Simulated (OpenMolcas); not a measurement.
**CH3 (methyl radical), step by step**

Wanted: a series of 9 runs (ROHF/3-21G, CASSCF(7,7)/3-21G, CASPT2(7,7)/3-21G, CASPT2[IPEA 0](7,7)/3-21G, SC-NEVPT2(7,7)/3-21G, PC-NEVPT2(7,7)/3-21G, MC-PDFT[tPBE](7,7)/3-21G, MRCI(7,7)/3-21G, and more) of CH3 (methyl radical). 

The results are computed with OpenMolcas 26.06.

1 further run of the same task is left out (set aside as unsound or not needed).

## 1. Starting point

CH3: 4 atoms, total charge 0, spin state doublet. SMILES: `[CH3]`. The C1–H2 distance was set to 1.350 Å, away from the relaxed value.

Bond lengths: C1–H3 1.080 Å, C1–H4 1.080 Å. Angles: H3–C1–H4 120.0°. A long bond or contact: C1–H2 1.350 Å.

## 2. A single-point energy at ROHF/3-21G (run 1)

step1.input reads:

```
&GATEWAY
  BasLib=$CurrDir
  BasisSet
  C.3-21G....
  C1 -0.022801 -0.225488 -0.146809 angstrom
  End of Basis
  BasisSet
  H.3-21G....
  H2 0.091200 0.901900 0.587200 angstrom
  H3 -0.906001 -0.393088 -0.745509 angstrom
  H4 0.769199 -0.959788 -0.135409 angstrom
  End of Basis

&SEWARD

&SCF
  UHF
  Spin=2
  PrOrbitals=1 1

&RASSCF
  FileOrb=$Project.UnaOrb
  Spin=2
  Nactel=1 0 0
  Inactive=4
  Ras2=1
  OutOrbitals=Canonical
  OrbListing=Nothing
```

The basis set 3-21G is read from a file made from the Basis Set Exchange's data (not shown).

Run with:

```bash
$ export MOLCAS_MEM=1860
$ pymolcas step1.input > step1.log
```

What it wrote:

```text
--- Start Module: gateway ---
[...]
--- Stop Module: gateway /rc=_RC_ALL_IS_WELL_ ---
[...]
      Basis functions           15
[...]
--- Start Module: scf ---
[...]
       Convergence after  12 Iterations
[...]
::    Total SCF energy                                -39.3090365761
[...]
      Total spin, S                                     0.5139520014
[...]
--- Stop Module: scf /rc=_RC_ALL_IS_WELL_ ---
--- Start Module: rasscf ---
[...]
      Number of active orbitals                  1
[...]
      Spin quantum number                      0.5
[...]
      Active orbitals                            1
[...]
      Number of CSFs                             1
[...]
      Number of root(s) required                 1
[...]
      Convergence after  6 iterations
[...]
      printout of CI-coefficients larger than  0.05 for root  1
      energy=     -39.304749
      conf/sym  1     Coeff  Weight
             1  u   1.00000 1.00000
      Natural orbitals and occupation numbers for root  1
      sym 1:   1.000000
      ************************************************************************************************************************
      *                                                    Final results                                                     *
[...]
::    RASSCF root number  1 Total energy:    -39.30474871
[...]
      Total electronic charge=    9.000000
      Total            charge=   -0.000000
[...]
      Dipole Moment (debye):
      Origin of the operator (angstrom)=   -0.0213   -0.2104   -0.1370
                   X= -1.3404E-02               Y= -1.3267E-01               Z= -8.6456E-02           Total=  1.5892E-01
      Quadrupole Moment (debye*angstrom):
[...]
--- Stop Module: rasscf /rc=_RC_ALL_IS_WELL_ ---
[...]
```

Wall time 1.4 s (1 thread of Intel Xeon 6975P-C (Granite Rapids), shared host); peak memory 0.37 GiB.

## 3. The energy at CASSCF(7,7)/3-21G (run 2)

step2.input reads:

```
&GATEWAY
BASLIB=$CurrDir
BASISSET
C.3-21G....
C1 -0.022801 -0.225488 -0.146809 angstrom
End of Basis
BASISSET
H.3-21G....
H2 0.091200 0.901900 0.587200 angstrom
H3 -0.906001 -0.393088 -0.745509 angstrom
H4 0.769199 -0.959788 -0.135409 angstrom
End of Basis
&SEWARD
&RASSCF
FILEORB=$CurrDir/step1.RasOrb
SPIN=2
NACTEL=7 0 0
INACTIVE=1
RAS2=7
ORBLISTING=Nothing
ORBAPPEAR=Compact
```

The basis set 3-21G is read from a file made from the Basis Set Exchange's data (not shown).

Run with:

```bash
$ export MOLCAS_MEM=1860
$ pymolcas step2.input > step2.log
```

What it wrote:

```text
--- Start Module: gateway ---
[...]
--- Stop Module: gateway /rc=_RC_ALL_IS_WELL_ ---
--- Start Module: seward ---
[...]
      Basis functions           15
--- Stop Module: seward /rc=_RC_ALL_IS_WELL_ ---
--- Start Module: rasscf ---
[...]
      Number of active orbitals                  7
[...]
      Spin quantum number                      0.5
[...]
      Active orbitals                            7
[...]
      Number of CSFs                           784
[...]
      Number of root(s) required                 1
[...]
      Convergence after 11 iterations
[...]
      printout of CI-coefficients larger than  0.05 for root  1
      energy=     -39.374261
      conf/sym  1111111     Coeff  Weight
             1  222u000  -0.97472 0.95008
             8  22udu00   0.06276 0.00394
            80  220u200  -0.13368 0.01787
           115  202u002  -0.06311 0.00398
           123  ud2u0ud  -0.06156 0.00379
           128  022u020  -0.05208 0.00271
      Natural orbitals and occupation numbers for root  1
      sym 1:   1.980174   1.976521   1.952662   1.000000   0.048481   0.022060   0.020101
      ************************************************************************************************************************
      *                                                    Final results                                                     *
[...]
::    RASSCF root number  1 Total energy:    -39.37426140
[...]
      Total electronic charge=    9.000000
      Total            charge=   -0.000000
[...]
      Dipole Moment (debye):
      Origin of the operator (angstrom)=   -0.0213   -0.2104   -0.1370
                   X= -1.3864E-02               Y= -1.3721E-01               Z= -8.9404E-02           Total=  1.6435E-01
      Quadrupole Moment (debye*angstrom):
[...]
--- Stop Module: rasscf /rc=_RC_ALL_IS_WELL_ ---
[...]
```

It took 1.2 s on 1 thread of Intel Xeon 6975P-C (Granite Rapids), shared host; peak memory 0.37 GiB.

Runs 3 to 8 aren't shown in full; the table further down has their settings and results.

## 4. A single-point energy at MRACPF(7,7)/3-21G (run 9)

step9.input reads:

```
&GATEWAY
 BasLib
 $CurrDir
 BasisSet
 C.3-21G....
 C1 -0.022801 -0.225488 -0.146809 angstrom
 End of Basis
 BasisSet
 H.3-21G....
 H2 0.091200 0.901900 0.587200 angstrom
 H3 -0.906001 -0.393088 -0.745509 angstrom
 H4 0.769199 -0.959788 -0.135409 angstrom
 End of Basis

&SEWARD

&RASSCF
 FileOrb
 $CurrDir/step2.RasOrb
 Spin
 2
 Nactel
 7 0 0
 Inactive
 1
 Ras2
 7
 OrbListing
 Nothing
 OrbAppear
 Compact

&MOTRA
 LumOrb
 Frozen
 1

&GUGA
 Electrons
 7
 Spin
 2
 Inactive
 0
 Active
 7
 CIAll
 1

&MRCI
 ACPF
```

The basis set 3-21G is read from a file made from the Basis Set Exchange's data (not shown).

Run with:

```bash
$ export MOLCAS_MEM=1860
$ pymolcas step9.input > step9.log
```

What it wrote:

```text
--- Start Module: gateway ---
[...]
--- Stop Module: gateway /rc=_RC_ALL_IS_WELL_ ---
[...]
      Basis functions           15
[...]
      Number of active orbitals                  7
[...]
      Spin quantum number                      0.5
[...]
      Active orbitals                            7
[...]
      Number of CSFs                           784
[...]
      Number of root(s) required                 1
[...]
      Convergence after  5 iterations
[...]
      printout of CI-coefficients larger than  0.05 for root  1
      energy=     -39.374261
      conf/sym  1111111     Coeff  Weight
             1  222u000   0.97472 0.95008
             8  22udu00  -0.06275 0.00394
            80  220u200   0.13368 0.01787
           115  202u002   0.06311 0.00398
           123  ud2u0ud   0.06156 0.00379
           128  022u020   0.05208 0.00271
      Natural orbitals and occupation numbers for root  1
      sym 1:   1.980175   1.976523   1.952666   1.000000   0.048478   0.022058   0.020100
      ************************************************************************************************************************
      *                                                    Final results                                                     *
[...]
::    RASSCF root number  1 Total energy:    -39.37426140
[...]
      Dipole Moment (debye):
      Origin of the operator (angstrom)=   -0.0213   -0.2104   -0.1370
                   X= -1.3861E-02               Y= -1.3718E-01               Z= -8.9383E-02           Total=  1.6431E-01
      Quadrupole Moment (debye*angstrom):
[...]
--- Start Module: guga ---
[...]
--- Stop Module: guga /rc=_RC_ALL_IS_WELL_ ---
[...]
       USE THE DEFAULT ACPF G-VALUE GFAC=  0.28571428571428570
[...]
      Total electronic charge=    9.000000
      Total            charge=   -0.000000
[...]
  ACPF State   1     Total energy:    -39.41025897
[...]
```

Run time: 3 s. Hardware: 1 thread of Intel Xeon 6975P-C (Granite Rapids), shared host; peak memory 0.37 GiB.

## 5. All runs side by side

| run | level | active rule | inactive | energy (Eh) | dipole moment (D) of the reference | wall time |
| --- | --- | --- | --- | --- | --- | --- |
| 1 | ROHF/3-21G | – | – | -39.304749 | 0.16 | 1.4 s |
| 2 | CASSCF(7,7)/3-21G | full valence | 1 | -39.374261 | 0.16 | 1.2 s |
| 3 | CASPT2(7,7)/3-21G | full valence | 1 | -39.404188 | 0.16 | 1.2 s |
| 4 | CASPT2[IPEA 0](7,7)/3-21G | full valence | 1 | -39.404879 | 0.16 | 1.2 s |
| 5 | SC-NEVPT2(7,7)/3-21G | full valence | 1 | -39.402828 | 0.16 | 1.4 s |
| 6 | PC-NEVPT2(7,7)/3-21G | full valence | 1 | -39.403437 | 0.16 | 1.4 s |
| 7 | MC-PDFT[tPBE](7,7)/3-21G | full valence | 1 | -39.517666 | 0.16 | 1.3 s |
| 8 | MRCI(7,7)/3-21G | full valence | 1 | -39.409865 | 0.16 | 3.3 s |
| 9 | MRACPF(7,7)/3-21G | full valence | 1 | -39.410259 | 0.16 | 3 s |

## 6. Results

| quantity | value |
| --- | --- |
| run 9, MRACPF(7,7)/3-21G: total energy | -39.41026 Eh |
| run 9, MRACPF(7,7)/3-21G: dipole moment (CASSCF density) | 0.16 D |

In words: Below the ROHF energy at the same shape and in the same basis (3-21G): CASSCF(7,7) -69.5 mEh; CASPT2(7,7) -99.4 mEh; CASPT2[IPEA 0](7,7) -100.1 mEh; SC-NEVPT2(7,7) -98.1 mEh; PC-NEVPT2(7,7) -98.7 mEh; MRCI(7,7) -105.1 mEh. Active-space methods hold only the correlation inside their space unless a perturbation or CI step follows. All runs together took 15 s, the longest 3.3 s.
